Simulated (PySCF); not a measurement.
Molecule: `C=CC[NH3+]`, [C3H8N]+.

Bonds (- single, = double, # triple, : aromatic): C1=C2, C2-C3, C3-N4. C1 carries H5, H6; C2 carries H7; C3 carries H8, H9; N4 carries H10, H11, H12. Formal charges: N4 +1.

Total charge +1. H5 is cis to C3; H6 is trans to C3.

Frames of a GFN2-xTB Langevin trajectory at 400 K; GIAO PBE0/pcSseg-1 shieldings in PySCF, gas phase, non-relativistic; equivalent atoms averaged within each frame.

δ = σ(ref) − σ, references computed at the same level: 13C (186.93 ppm), 1H (31.72 ppm) against TMS; 15N (267.73 ppm) against NH3. The references are static minima.

Q: How do the shifts (ppm) fluctuate along the trajectory?

A: 
| time (fs) | C1 | C2 | C3 | N4 | H7 | H6 | H5 | H10/H11/H12 | H8/H9 |
| --- | --- | --- | --- | --- | --- | --- | --- | --- | --- |
| 250 | 149.5 | 131.4 | 50.8 | 62.6 | 7.42 | 7.34 | 6.71 | 4.17 | 4.15 |
| 425 | 140.9 | 128.2 | 52.3 | 57.4 | 5.04 | 7.30 | 7.25 | 4.28 | 4.47 |
| 625 | 137.1 | 138.5 | 60.9 | 59.1 | 6.94 | 6.00 | 6.45 | 5.42 | 5.32 |
| 800 | 134.2 | 126.7 | 50.7 | 54.3 | 6.35 | 4.89 | 6.27 | 5.10 | 5.11 |
| 1000 | 143.6 | 133.4 | 53.5 | 72.4 | 6.62 | 7.61 | 7.48 | 6.92 | 5.94 |
| mean of frames | 141.1 | 131.6 | 53.6 | 61.2 | 6.47 | 6.63 | 6.83 | 5.18 | 5.00 |
| standard deviation | 5.9 | 4.7 | 4.2 | 7.0 | 0.90 | 1.15 | 0.52 | 1.11 | 0.71 |

5 frames give an uncertainty of the mean of about the standard deviation over 2.2 at best, since frames this close in time may not be independent; classical motion lacks zero-point vibration, and the reference would need the same averaging.

Run times: 5 timed runs behind this (PBE0/pcSseg-1 NMR shielding; inputs of 12 atoms) took 4.8 to 5.1 s of wall time each (median 4.8 s), on one thread of Arm Neoverse V2. The hosts were shared with other jobs.
